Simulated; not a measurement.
Doublet H2O⁻. A lone water molecule does not bind an extra electron. Here it is held only by the finite basis, which has no diffuse functions, so the relaxed geometry, energy and dipole belong to this basis and not to a real bound anion.

Input (B3LYP-D3(BJ)/def2-TZVP):

Input:
```yaml
crystal:
  periodic: [false, false, false]
  atoms:
    - {symbol: O, position_ang: [0.02219605, 0.40488752, -0.02960682]}
    - {symbol: H, position_ang: [-0.79206173, -0.16027826, 0.00264693]}
    - {symbol: H, position_ang: [0.75241138, -0.17211905, 0.03768625]}
basis:
  gaussian:
    orbitals: def2-TZVP
hamiltonian:
  xc: b3lyp
  dispersion: d3bj
total_charge: -1
magnetization: {spin_polarized: true, initial_magnetization: 1}
relax: {f_tol: 0.002, max_steps: 150}
```

End of the output:

```
the calculation of the forces begins
reference -2078.21871733 eV, -76.3731291947 hartree; 6, 5 occupied and 37, 38 virtual orbitals, 239 factors
relax step   3: F+E_penalty+E_count = -2078.23418452 eV  Δ(F+E_penalty+E_count) = -2.505e-2 eV  max|allowed force component| = 1.039e-1 eV/Å  Δτ_max = 0.0338 Å  (30 SCF iters, accepted)
these checks for a lower state are left out or cut short: starts, cluster_reference, orbital_swaps, neighbouring_geometries, increment
integrals: 0.00 GiB planned
239 factors; their error is unknown
mean field: 0.08 GiB planned
mean field -2078.21960977 eV, -76.3731619911 hartree, gradient 9.4e-6 eV, S^2 0.750895; 0 other end points of the search recorded, 0 dependent functions left out
the calculation of the forces begins
reference -2078.21977327 eV, -76.3731679995 hartree; 6, 5 occupied and 37, 38 virtual orbitals, 239 factors
relax step   4: F+E_penalty+E_count = -2078.23523801 eV  Δ(F+E_penalty+E_count) = -1.053e-3 eV  max|allowed force component| = 7.460e-3 eV/Å  Δτ_max = 0.0084 Å  (29 SCF iters, accepted)
these checks for a lower state are left out or cut short: starts, cluster_reference, orbital_swaps, neighbouring_geometries, increment
integrals: 0.00 GiB planned
239 factors; their error is unknown
mean field: 0.08 GiB planned
mean field -2078.21961715 eV, -76.3731622625 hartree, gradient 5.8e-5 eV, S^2 0.750895; 0 other end points of the search recorded, 0 dependent functions left out
the calculation of the forces begins
reference -2078.21978064 eV, -76.3731682705 hartree; 6, 5 occupied and 37, 38 virtual orbitals, 239 factors
relax step   5: F+E_penalty+E_count = -2078.23524518 eV  Δ(F+E_penalty+E_count) = -7.166e-6 eV  max|allowed force component| = 4.169e-4 eV/Å  Δτ_max = 0.0007 Å  (19 SCF iters, accepted)
integrals: 0.00 GiB planned
239 factors; their error is unknown
mean field: 0.08 GiB planned
mean field -2078.21961715 eV, -76.3731622625 hartree, gradient 5.8e-5 eV, S^2 0.750895; 1 other end points of the search recorded, 0 dependent functions left out
the calculation of the forces begins
reference -2078.21978064 eV, -76.3731682705 hartree; 6, 5 occupied and 37, 38 virtual orbitals, 239 factors
Total energy: -2078.23540867 eV, -76.3737425900 hartree
Atom 0 at     0.002772     0.448443    -0.033901 Å, force    -0.000003    -0.000049     0.000004 eV/Å
Atom 1 at    -0.794931    -0.173726     0.003778 Å, force    -0.000414     0.000033    -0.000012 eV/Å
Atom 2 at     0.774705    -0.202227     0.040850 Å, force     0.000417     0.000016     0.000008 eV/Å
Dipole moment:     0.004408     0.218710    -0.019319 e Å
```
